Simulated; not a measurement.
Input for the program: U-r2SCAN/cc-pV(T+d)Z on AlH, a point of a bond scan (R = 3.823 Å). Files ending in .json are basis or fitting sets from the Basis Set Exchange.

Input:
```yaml
crystal:
  periodic: [false, false, false]
  atoms:
    - {symbol: Al, position_ang: [-0.00000000, -0.00000000, -0.11871804]}
    - {symbol: H, position_ang: [0.00000000, 0.00000000, 3.70400299]}
basis:
  gaussian:
    orbitals: cc-pV_T+d_Z.json
hamiltonian:
  xc: {name: r2SCAN}
magnetization: {spin_polarized: true, initial_magnetization: 0}
```

Question: Predict the final total energy.

Answer: -242.8458 hartree. Its determinant has ⟨S²⟩ = 0.77, a mixture of spin states.

Question: How many basis functions does it have, and what does it roughly cost on one machine?

Answer: 53 functions; about 7 core-seconds (a rough figure).
